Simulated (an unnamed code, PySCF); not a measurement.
Species: oxygen atom, O (charge 0, triplet).

Quantity: electron affinity (to the doublet state of charge -1; a negative value means that the extra electron is unbound and the number depends on the basis; each state is the SCF solution reached for its spin), in eV. Correlated levels leave the core frozen unless marked. Open shells are spin-unrestricted. No spin-orbit coupling. Non-relativistic. Anions need diffuse functions: aug- sets have them; def2-D sets add few. CBS(X,Y): correlation extrapolated as X^-3; Hartree-Fock from the larger set.

| level | program | electron affinity (eV) | minus last row |
|---|---|---|---|
| HF/def2-SVPD | unnamed code | -0.45 | -1.90 |
| HF/def2-TZVPPD | unnamed code | -0.57 | -2.02 |
| HF/aug-cc-pVQZ | unnamed code | -0.57 | -2.02 |
| HF/def2-QZVPPD | unnamed code | -0.58 | -2.03 |
| M06-2X/def2-TZVPD | PySCF | 1.41 | -0.04 |
| CAM-B3LYP/def2-TZVPD | unnamed code | 1.65 | 0.20 |
| wB97M-V/def2-TZVPD | unnamed code | 1.49 | 0.04 |
| wB97X/def2-TZVPD | unnamed code | 1.48 | 0.03 |
| B2PLYP/def2-TZVPD | unnamed code | 1.48 | 0.03 |
| MP2/CBS(aug-cc-pVTZ,aug-cc-pVQZ) | unnamed code | 1.55 | 0.10 |
| RI-MP2/aug-cc-pVTZ | unnamed code | 1.41 | -0.04 |
| RI-MP2/aug-cc-pVQZ | unnamed code | 1.49 | 0.04 |
| RI-MP2/def2-QZVPPD | unnamed code | 1.44 | -0.01 |
| RI-MP2/CBS(def2-TZVPPD,def2-QZVPPD) | unnamed code | 1.51 | 0.06 |
| SCS-MP2/aug-cc-pVDZ | unnamed code | 1.21 | -0.24 |
| SCS-MP2/def2-SVPD | unnamed code | 1.24 | -0.21 |
| SCS-MP2/def2-QZVPPD | unnamed code | 1.42 | -0.03 |
| CCSD/def2-TZVPPD | unnamed code | 1.13 | -0.32 |
| CCSD/CBS(aug-cc-pVTZ,aug-cc-pVQZ) | unnamed code | 1.29 | -0.16 |
| CCSD/CBS(def2-TZVPPD,def2-QZVPPD) | unnamed code | 1.26 | -0.19 |
| CCSD(T)/CBS(aug-cc-pVTZ,aug-cc-pVQZ) | unnamed code | 1.45 | 0.00 |

The unnamed code is a program for electronic structure.
